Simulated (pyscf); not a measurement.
# Four-centre exchange: `[NH]=[SiH2]` + `[ClH]` -> `[NH]=[SiH2]` + `[ClH]`

Gas phase, singlet surface, charge 0. Bonds broken: N1–H7, H3–Cl6. Bonds formed: N1–H3, Cl6–H7. Structures and frequencies: ωB97X-D3(BJ)/def2-SVP in PySCF. MP2 and CC: frozen core, UHF for open shells. ΔMP2 is the change of the MP2 total energy from the triple- to the quadruple-zeta basis.

Transition state (Å):

```xyz
7

N     -0.1763    -0.8094     0.0288
Si    -0.0735    -0.4236    -1.5371
H     -0.2631    -0.2461     0.9186
H     -0.1102     0.9856    -1.9670
H      0.0582    -1.4744    -2.5621
Cl    -0.2925    -1.4540     2.6633
H     -0.1622    -1.7218     0.5618
```

One imaginary mode, 525i cm⁻¹; descent along it reached the two sides named, in the forms told below.

```
bond    change  reactant side (Å)  saddle  product side
------  ------  -----------------  ------  ------------
N1–H7   breaks              1.017   1.057         1.717
H3–Cl6  breaks              1.336   2.122           3.8
N1–H3    forms              1.717   1.057         1.017
Cl6–H7   forms                3.8   2.122         1.336
```

Electronic energies relative to the separated reactants (kJ/mol):

```tsv
level	barrier	reaction energy	reverse barrier
ωB97X-D3(BJ)/def2-TZVP	30.9	0.0	30.9
PBE/def2-TZVP	17.2	0.0	17.2
r²SCAN/def2-TZVP	19.8	0.0	19.8
B3LYP-D3(BJ)/def2-TZVP	21.4	0.0	21.4
PBE0-D3(BJ)/def2-TZVP	20.3	0.0	20.3
M06-2X/def2-TZVP	26.0	0.0	26.0
ωB97M-D3(BJ)/def2-TZVP	32.7	0.0	32.7
HF/def2-TZVP	40.8	0.0	40.8
MP2/def2-QZVPP	36.0	0.0	36.0
CCSD/def2-TZVPP	50.6	0.0	50.6
CCSD(T)/def2-TZVPP	51.4	0.0	51.4
CCSD(T)/def2-TZVPP + ΔMP2(QZVPP)	41.3	0.0	41.3
```

With CCSD(T)/def2-TZVPP + ΔMP2(QZVPP) energies and thermal terms (ideal gas, 1 atm, RRHO with modes under 100 cm⁻¹ raised to 100, one conformer, R ln 2 for chiral ones without a mode under 150 cm⁻¹), in kJ/mol:

```tsv
T (K)	ΔH‡	ΔG‡	ΔH	ΔG
298	47.5	88.5	0.0	0.0
600	46.1	130.6	0.0	0.0
900	46.0	173.0	0.0	0.0
1200	46.6	215.2	0.0	0.0
```

On the reactant side the descent ends in a bound adduct, 44.0 kJ/mol under the separated species and 74.8 kJ/mol under the saddle at ωB97X-D3(BJ)/def2-TZVP. On the product side the descent ends in a bound adduct, 44.0 kJ/mol under the separated species and 74.8 kJ/mol under the saddle at ωB97X-D3(BJ)/def2-TZVP. HN=SiH₂ lies 76.0 kJ/mol over its isomer H₂N–SiH: [singlet] (electronic energy, ωB97M-D3(BJ)). One saddle was located; it need not be the lowest between these sides. The CCSD(T) − MP2 part came from the unnamed code, without density fitting, on the same reference.
